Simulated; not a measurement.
Lattice parameter a (Å) of solids drawn from the class of tetrahedrally bonded semiconductors and semimetals, at two levels: LDA (plane waves, PAW), and PBEsol (PAW).

| solid | LDA | PBEsol |
|---|---|---|
| zinc-blende GaSb | 6.048 | 6.111 |
| zinc-blende InAs | 6.026 | 6.087 |
| zinc-blende HgTe | 6.435 | 6.509 |
| zinc-blende HgS (metastable phase) | 5.812 | 5.876 |
| zinc-blende InSb | 6.450 | 6.519 |
| zinc-blende MgS (metastable phase) | 5.594 | 5.652 |
| zinc-blende HgSe | 6.063 | ? |

### Question
Estimate the withheld PBEsol value from the other rows.

### Answer
One way: carry over the typical ratio. The ratios PBEsol / LDA of the other rows, in order: 1.0101, 1.0104, 1.0104, 1.0107, 1.0110, 1.0115; median 1.01055. Zinc-blende HgSe: 6.063 × 1.01055 = 6.127 Å; the run gives 6.133 Å. The ratios spread from 1.0101 to 1.0115. Zinc-blende HgSe lies at the upper end of that spread, close to zinc-blende HgTe.

Of 7 rows, PBEsol is the larger in 7 and the smaller in 0.

Database compounds that came out metallic weren't drawn.

The program's runs of these crystals have no spin polarisation.

Spin–orbit coupling is left out, also for the solids with elements from indium on (zinc-blende GaSb, zinc-blende InAs, zinc-blende HgTe, zinc-blende HgS, zinc-blende InSb, zinc-blende HgSe); its size isn't shown.

Caveats: LDA closes the gap of zinc-blende InAs and zinc-blende InSb, which are semiconductors in experiment; the semimetal HgTe has no gap in LDA either. The program's density-functional and Hartree–Fock values are scalar-relativistic unless marked +SOC, with PAW data made under PBE.
